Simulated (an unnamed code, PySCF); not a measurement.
C3H4 (SMILES C=C=C): values from several kinds of calculation

| quantity | value | level | conditions |
|---|---|---|---|
| dipole moment | 0.00 D | B3LYP/def2-TZVPD, PySCF | [1] |
| dipole moment | 0.00 D | PBE/def2-TZVPD, PySCF | [2] |
| dipole moment | 0.00 D | PBE/def2-TZVPD, PySCF | [1] |
| dipole moment | 0.00 D | PBE0/def2-TZVPD, PySCF | [2] |
| highest occupied level | -7.51 eV | B3LYP/def2-TZVPD, PySCF | [1] |
| highest occupied level | -6.56 eV | PBE/def2-TZVPD, PySCF | [1] |
| highest occupied level | -6.56 eV | PBE/def2-TZVPD, PySCF | [2] |
| highest occupied level | -7.74 eV | PBE0/def2-TZVPD, PySCF | [2] |
| mean static polarisability | 40.9 bohr³ | B3LYP/def2-TZVPD, PySCF | [1] |
| mean static polarisability | 41.2 bohr³ | PBE/def2-TZVPD, PySCF | [1] |
| mean static polarisability | 41.2 bohr³ | PBE/def2-TZVPD, PySCF | [2] |
| mean static polarisability | 40.4 bohr³ | PBE0/def2-TZVPD, PySCF | [2] |
| orbital gap | 7.51 eV | B3LYP/def2-TZVPD, PySCF | [1] |
| orbital gap | 5.81 eV | PBE/def2-TZVPD, PySCF | [1] |
| orbital gap | 5.81 eV | PBE/def2-TZVPD, PySCF | [2] |
| orbital gap | 7.98 eV | PBE0/def2-TZVPD, PySCF | [2] |
| atomisation energy | 703.9 kcal/mol | CCSD(T)/CBS(cc-pVQZ,cc-pV5Z) + [CCSDT(Q) - CCSD(T)]/cc-pVDZ + core + X2C, the unnamed code | [3] |

[1] gas phase, geometry PBE0-D3(BJ)/def2-TZVP. [2] gas phase, geometry B3LYP-D3(BJ)/def2-TZVP. [3] electronic, to ground-state atoms. No spin-orbit coupling.

Levels differ between rows, so values are not all on one footing.

The unnamed code is a quantum-chemistry and plane-wave program.
